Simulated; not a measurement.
Geometry (Å), basis def2-TZVPD:
```xyz
3

C      0.00940     0.00315     0.10262
H     -0.01915     0.98626    -0.33930
H     -0.03726    -1.00518    -0.27643
```

Output of a run of the program:

```
Functional definition: PBE0
integrals: 0.00 GiB planned
276 factors; their error is unknown
mean field: 0.10 GiB planned
mean field evaluation 1: about -1064.0458 eV, gradient 4.8e0 eV
mean field evaluation 2: about -1064.1402 eV, gradient 3.4e0 eV
mean field evaluation 4: about -1064.2083 eV, gradient 2.6e-1 eV
mean field evaluation 8: about -1064.2039 eV, gradient 3.4e-3 eV
mean field evaluation 16: about -1064.2039 eV, gradient 2.6e-5 eV
mean field -1064.20386158 eV, -39.1087705698 hartree, gradient 2.7e-5 eV, S^2 0.755828; 1 other end points of the search recorded, 0 dependent functions left out
reference -1064.20388363 eV, -39.1087713801 hartree; 5, 4 occupied and 50, 51 virtual orbitals, 276 factors
Total energy: -1064.20388363 eV, -39.1087713801 hartree
```

**Question.** Write an input that produces this run.

**Answer.** Several could match; the one computed here: 
Input:
```yaml
crystal:
  periodic: [false, false, false]
  atoms:
    - {symbol: C, position_ang: [0.00940108, 0.00315426, 0.10262029]}
    - {symbol: H, position_ang: [-0.01915108, 0.98625848, -0.33929582]}
    - {symbol: H, position_ang: [-0.03725541, -1.00518403, -0.27642595]}
basis:
  gaussian:
    orbitals: def2-TZVPD
hamiltonian:
  xc: {name: PBE0}
total_charge: -1
magnetization: {spin_polarized: true, initial_magnetization: 1}
```
